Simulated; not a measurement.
Consider the formal exchange of groups at a C–N bond: `NC#CN` + CH₃OH → `NC#CCO` + NH₃.

Computed with an electronic-structure code on PBE0-D4/def2-TZVP structures; ΔE is electronic, products minus reactants. CCSD(T)/CBS is the MP2 limit (def2-TZVPP, def2-QZVPP) plus CCSD(T) − MP2 in def2-TZVPP, frozen cores. This one scheme is used for every species. DFT in def2-TZVPP. HSE06 is defined as in plane-wave codes. Each species was taken in one conformer, which may not be the lowest.

`NC#CN`:

```xyz
8

N     0.538   -1.465   -1.166
C     0.134   -0.459   -0.374
C    -0.263    0.408    0.366
N    -0.757    1.376    1.153
H     0.179   -1.469   -2.108
H     1.512   -1.718   -1.115
H    -1.107    1.089    2.054
H    -0.237    2.239    1.190
```

CH₃OH:

```xyz
6

C    -0.218    0.214   -0.183
O     0.962   -0.171    0.483
H    -0.065    1.231   -0.544
H    -1.092    0.216    0.480
H    -0.437   -0.425   -1.049
H     0.849   -1.065    0.812
```

`NC#CCO`:

```xyz
10

N     0.061    1.220   -2.101
C     0.129    0.480   -0.987
C     0.165   -0.151    0.040
C     0.151   -0.903    1.282
O    -0.611   -0.309    2.318
H    -0.304    0.757   -2.919
H     0.866    1.794   -2.300
H    -0.207   -1.921    1.071
H     1.167   -1.001    1.675
H    -1.416    0.034    1.920
```

NH₃:

Z-matrix (Å, degrees):
```
N
H 1 1.013
H 1 1.013 2 107.1
H 1 1.013 2 107.1 3 -114.5
```

| level | ΔE (kcal/mol) | difference from CCSD(T)/CBS |
| --- | --- | --- |
| r2SCANh-D4 | -10.5 | 1.9 |
| HSE06-D4 | -9.7 | 2.7 |
| CAM-B3LYP-D4 | -9.6 | 2.8 |
| PBE-QIDH | -10.8 | 1.6 |
| PBE | -9.3 | 3.1 |
| revPBE | -9.4 | 3.0 |
| r2SCAN | -10.6 | 1.8 |
| BHLYP | -9.4 | 3.0 |
| CAM-B3LYP | -9.3 | 3.1 |
| LC-ωPBE | -9.0 | 3.4 |
| RPA@PBE/def2-TZVPP | -11.9 | 0.5 |
| MP2/def2-SVP | -10.3 | 2.1 |
| HF/def2-TZVPP | -9.5 | 2.9 |
| MP2/def2-TZVPP | -13.1 | -0.7 |
| SCS-MP2/def2-QZVPP | -12.5 | -0.1 |
| MP2/CBS(def2) | -13.1 | -0.7 |
| CCSD(T)/CBS | -12.4 | 0 |

Largest T1 diagnostic among the species: 0.012.

At CCSD(T), def2-SVP lies +2.7 kcal/mol from the extrapolated value and def2-TZVPP −0.0 kcal/mol. In def2-TZVPP, CCSD(T) changes the Hartree–Fock value by −3.0 kcal/mol (the triples alone add −0.5 kcal/mol) and MP2 changes it by −3.6 kcal/mol.

CCSD(T)/CBS has its own doubt, a few kJ/mol and more with outer-core shells, so smaller differences from it don't rank the levels.

Wall times of runs on species here (4 to 10 atoms): CCSD(T)/def2-SVP single point (4 runs), 0.51 to 6 s each; CAM-B3LYP-D4/def2-TZVPP single point (4 runs), 0.56 to 3.7 s each; B3LYP-D4/def2-TZVPP single point (4 runs), 0.83 to 5.5 s each; PBE0-D4/def2-TZVP relaxation (4 runs), 2.4 to 44 s each; CCSD(T)/def2-TZVPP single point (4 runs), 1.6 s to 2.8 min each; CCSD(T)/def2-QZVPP single point (2 runs), 10 to 87 s each. They ran on 2 threads of various AMD EPYC and Arm Neoverse processors (where recorded). Some hosts were shared, and the program was a development build.
